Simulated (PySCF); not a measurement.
**Basis set benchmark on one molecule**

Molecule: ethyl vinyl ether (C(=C)OCC, C₄H₈O).

Numbering as in the mapped SMILES `[CH2:1]=[CH:2][O:3][CH2:4][CH3:5]`; H(Xn) means a hydrogen on atom n. Ha(C1) is cis to O3; Hb(C1) is trans to O3.

Geometry PBE0-D3(BJ)/def2-SVP throughout; GIAO in PySCF, gas phase, one conformer, non-relativistic; equivalent atoms averaged; functional PBE0.

Reference values (measured; solution, not stated per compound (mostly CDCl3 or CCl4); Pretsch, Buehlmann, Badertscher, Structure Determination of Organic Compounds, 4th ed. (2009)): δ(H(C4)) = 3.66 ppm, δ(H(C5)) = 1.21 ppm. Computed shifts are taken against TMS, calculated as an isolated molecule at each level.

Q: How do the basis sets STO-3G, 6-31G, pcSseg-0, 6-31G*, def2-SVP, cc-pVDZ, pcSseg-1, 6-311+G(2d,p), aug-cc-pVDZ, def2-TZVP, IGLO-III, cc-pVTZ, pcSseg-2 perform against the reference? Times are CPU seconds on shared hosts with different chips, so compare them loosely.

A: 
```
    basis set  functions  H(C4)  H(C5)  mean abs. error H  core-s
       STO-3G         33   2.32   1.19               0.68     2.7
        6-31G         61   3.77   1.53               0.21       5
     pcSseg-0         61   3.73   1.66               0.26     6.8
       6-31G*         86   3.58   1.28               0.08     6.7
     def2-SVP        110   3.32   1.20               0.18     8.4
      cc-pVDZ        110   3.39   1.22               0.14      14
     pcSseg-1        125   3.39   1.34               0.20     8.9
6-311+G(2d,p)        183   3.56   1.25               0.07      18
  aug-cc-pVDZ        187   3.62   1.33               0.08      30
    def2-TZVP        203   3.52   1.24               0.09      21
     IGLO-III        255   3.58   1.26               0.07      43
      cc-pVTZ        262   3.52   1.24               0.09      46
     pcSseg-2        292   3.54   1.27               0.09      24
```

For 1H the closest is IGLO-III (0.07 ppm, with 6-311+G(2d,p), 6-31G*, aug-cc-pVDZ, def2-TZVP, cc-pVTZ, pcSseg-2 practically level) and the furthest STO-3G (0.68 ppm). Where a smaller basis beats a larger one, errors probably cancel; the largest sets show where the functional converges. One molecule is a small sample, and vibrational and solvent effects are absent from the calculation.

A small basis that lands close on one nucleus may do so by chance; judge by the trend and by all nuclei.

Hardware used for the timed runs behind this: one thread of Arm Neoverse N1 (where recorded). Some machines were shared with other jobs.
